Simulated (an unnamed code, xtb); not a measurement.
**Relative energy of two structures of H6Si3**

We compare I, a singlet given by its coordinates, with II, `[SiH2]1[SiH2][SiH2]1`, a singlet. Both are isolated molecules in the gas phase, relaxed with BLYP-D3(BJ)/def2-SVP.

I (Å):

```xyz
9

Si    0.1846    0.0753    2.5026
Si   -1.2349   -0.6400   -0.9968
Si    0.4679    0.2704    0.3398
H    -0.9459   -2.0575   -1.4025
H    -2.5089   -0.5995   -0.2048
H    -1.1950    0.2672    3.0570
H     1.2346    0.5232    3.4754
H    -1.4129    0.1755   -2.2456
H     1.8703    0.0460   -0.1519
```

Close contacts (Å): Si1–Si3 2.19, Si2–Si3 2.35, Si1–H6 1.50, Si1–H7 1.50, Si2–H4 1.50, Si2–H5 1.50, Si2–H8 1.50, Si3–H9 1.50.

II (Å):

```tsv
atom	x (Å)	y (Å)	z (Å)
Si	-0.2405	-1.6015	3.6170
Si	-1.0721	0.0826	2.1868
Si	0.4353	-1.5333	1.3561
H	0.7513	-1.2187	4.6726
H	-1.1675	-2.6928	4.0579
H	-0.5881	1.4879	2.3754
H	-2.5050	0.0138	1.7548
H	1.8378	-1.1124	1.0389
H	-0.0830	-2.5821	0.4202
```

Energies in hartree; the thermal terms are from BLYP-D3(BJ)/def2-SVP harmonic frequencies (ideal gas, rigid rotor, one conformer each, 298.15 K, 1 atm) and include the zero-point energy:

```
                               I           II
E, CCSD(T)/def2-TZVP  −870.676187  −870.691054
   zero-point energy     0.047604     0.047535
        H(298 K) − E     0.055537     0.055066
        G(298 K) − E     0.016929     0.019879
```

Task: Work out ΔE, ΔE₀, ΔH and ΔG for I → II in kJ/mol (1 Eh = 2625.50 kJ/mol) and the equilibrium ratio [II]/[I].

Result: 1. ΔE = −870.691054 − (−870.676187) = −0.014867 Eh = −39.03 kJ/mol.
2. ΔE₀ = ΔE + ΔZPE = −0.014867 + (−0.000069) Eh = −39.21 kJ/mol.
3. ΔH = ΔE + (−0.000471) Eh = −40.27 kJ/mol.
4. ΔG = ΔE + (+0.002950) Eh = −31.29 kJ/mol, so ΔS = (ΔH − ΔG)/T = −30.1 J/(mol K).
5. kT = 0.9442 mEh, so K = [II]/[I] = exp(−ΔG/kT) = exp(+12.62) ≈ 3.0 × 10^5.

Structure II is favoured at this temperature. An error of 4 kJ/mol in ΔG would change K by a factor of 5. GFN2-xTB gave ΔE the other sign. Mirror images and further conformers aren't counted.

Other levels gave ΔE = +49.7 (GFN2-xTB); −100.5 (HF/STO-3G, GFN2-xTB geometries); −59.0 (r2SCAN-D4/def2-SVP, GFN2-xTB geometries); −25.5 (BLYP-D3(BJ)/def2-SVP); −51.2 (HF/def2-TZVP); −46.2 (MP2/def2-TZVP) kJ/mol. The correlated steps freeze 15 core orbitals. Programs: unnamed code, xtb 6.7.1.

Wall-clock times with 9 atoms in the input: unnamed code (10 runs), 0.1 to 36 s each. They ran on 2 threads of Arm Neoverse V2. The hosts were shared, so the times are rough. The unnamed code was a development build.
